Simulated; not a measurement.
Input (B3LYP-D3(BJ)/def2-TZVP):

Input:
```yaml
crystal:
  periodic: [false, false, false]
  atoms:
    - {symbol: C, position_ang: [0.10871357, -0.00003517, 0.93687654]}
    - {symbol: C, position_ang: [0.15608303, -0.67178136, -0.36570925]}
    - {symbol: C, position_ang: [0.16563077, 0.64980524, -0.37676100]}
    - {symbol: H, position_ang: [-0.70152209, 0.01163866, 1.64808010]}
    - {symbol: H, position_ang: [0.14874924, -1.58293291, -0.91373607]}
    - {symbol: H, position_ang: [0.17123270, 1.55222710, -0.93903820]}
basis:
  gaussian:
    orbitals: def2-TZVP
hamiltonian:
  xc: b3lyp
  dispersion: d3bj
magnetization: {spin_polarized: true, initial_magnetization: 1}
relax: {f_tol: 0.002, max_steps: 150}
```

Output:

```
Functional definition: B3LYP
integrals: 0.02 GiB planned
672 factors; their error is unknown
mean field: 0.36 GiB planned
mean field evaluation 1: about -3150.5958 eV, gradient 3.5e1 eV
mean field evaluation 2: about -3147.9137 eV, gradient 4.1e1 eV
mean field evaluation 4: about -3156.4736 eV, gradient 1.9e0 eV
mean field evaluation 8: about -3156.4786 eV, gradient 4.7e-2 eV
mean field evaluation 16: about -3156.4786 eV, gradient 4.6e-5 eV
mean field -3156.47859060 eV, -115.9984486664 hartree, gradient 4.6e-5 eV, S^2 0.753157; 0 other end points of the search recorded, 0 dependent functions left out
the calculation of the forces begins
reference -3156.47880181 eV, -115.9984564283 hartree; 11, 10 occupied and 100, 101 virtual orbitals, 672 factors
relax step   1: F+E_penalty+E_count = -3156.62036891 eV  Δ(F+E_penalty+E_count) = +0.000e0 eV  max|allowed force component| = 1.339e0 eV/Å  Δτ_max = 0.0000 Å  (30 SCF iters, accepted)
these checks for a lower state are left out or cut short: starts, cluster_reference, orbital_swaps, neighbouring_geometries, increment
integrals: 0.02 GiB planned
672 factors; their error is unknown
mean field: 0.36 GiB planned
mean field -3156.49580335 eV, -115.9990812236 hartree, gradient 1.8e-5 eV, S^2 0.753140; 0 other end points of the search recorded, 0 dependent functions left out
the calculation of the forces begins
reference -3156.49601497 eV, -115.9990890002 hartree; 11, 10 occupied and 100, 101 virtual orbitals, 672 factors
relax step   2: F+E_penalty+E_count = -3156.63746288 eV  Δ(F+E_penalty+E_count) = -1.709e-2 eV  max|allowed force component| = 3.874e-1 eV/Å  Δτ_max = 0.0144 Å  (34 SCF iters, accepted)
these checks for a lower state are left out or cut short: starts, cluster_reference, orbital_swaps, neighbouring_geometries, increment
integrals: 0.02 GiB planned
672 factors; their error is unknown
mean field: 0.36 GiB planned
mean field -3156.49832869 eV, -115.9991740278 hartree, gradient 1.8e-5 eV, S^2 0.753124; 0 other end points of the search recorded, 0 dependent functions left out
the calculation of the forces begins
reference -3156.49854031 eV, -115.9991818047 hartree; 11, 10 occupied and 100, 101 virtual orbitals, 672 factors
relax step   3: F+E_penalty+E_count = -3156.63994235 eV  Δ(F+E_penalty+E_count) = -2.479e-3 eV  max|allowed force component| = 4.179e-2 eV/Å  Δτ_max = 0.0098 Å  (34 SCF iters, accepted)
these checks for a lower state are left out or cut short: starts, cluster_reference, orbital_swaps, neighbouring_geometries, increment
integrals: 0.02 GiB planned
672 factors; their error is unknown
mean field: 0.36 GiB planned
mean field evaluation 32: about -3156.5089 eV, gradient 4.2e-4 eV
mean field -3156.49841796 eV, -115.9991773085 hartree, gradient 1.6e-5 eV, S^2 0.753122; 0 other end points of the search recorded, 0 dependent functions left out
the calculation of the forces begins
reference -3156.49862952 eV, -115.9991850832 hartree; 11, 10 occupied and 100, 101 virtual orbitals, 672 factors
relax step   4: F+E_penalty+E_count = -3156.64002401 eV  Δ(F+E_penalty+E_count) = -8.166e-5 eV  max|allowed force component| = 1.954e-2 eV/Å  Δτ_max = 0.0019 Å  (35 SCF iters, accepted)
these checks for a lower state are left out or cut short: starts, cluster_reference, orbital_swaps, neighbouring_geometries, increment
integrals: 0.02 GiB planned
672 factors; their error is unknown
mean field: 0.36 GiB planned
mean field -3156.49844227 eV, -115.9991782021 hartree, gradient 1.6e-5 eV, S^2 0.753123; 0 other end points of the search recorded, 0 dependent functions left out
the calculation of the forces begins
reference -3156.49865378 eV, -115.9991859747 hartree; 11, 10 occupied and 100, 101 virtual orbitals, 672 factors
relax step   5: F+E_penalty+E_count = -3156.64004324 eV  Δ(F+E_penalty+E_count) = -1.923e-5 eV  max|allowed force component| = 1.810e-3 eV/Å  Δτ_max = 0.0014 Å  (35 SCF iters, accepted)
integrals: 0.02 GiB planned
672 factors; their error is unknown
mean field: 0.36 GiB planned
mean field evaluation 64: about -3156.4984 eV, gradient 1.3e-3 eV
mean field -3156.49844227 eV, -115.9991782021 hartree, gradient 1.7e-5 eV, S^2 0.753123; 1 other end points of the search recorded, 0 dependent functions left out
the calculation of the forces begins
reference -3156.49865378 eV, -115.9991859747 hartree; 11, 10 occupied and 100, 101 virtual orbitals, 672 factors
Total energy: -3156.64025474 eV, -116.0043897143 hartree
Atom 0 at     0.097060     0.000046     0.927845 Å, force    -0.000759     0.000104     0.000204 eV/Å
Atom 1 at     0.142007    -0.664703    -0.365900 Å, force     0.000534    -0.001701     0.000591 eV/Å
Atom 2 at     0.151389     0.643012    -0.376539 Å, force     0.000596     0.001776     0.001811 eV/Å
Atom 3 at    -0.695642     0.011782     1.674475 Å, force     0.000237     0.000009     0.000081 eV/Å
Atom 4 at     0.165762    -1.585150    -0.922389 Å, force    -0.000293    -0.000479    -0.001158 eV/Å
Atom 5 at     0.188311     1.553934    -0.947780 Å, force    -0.000315     0.000291    -0.001530 eV/Å
Dipole moment:    -0.124951    -0.001453    -0.290176 e Å
```
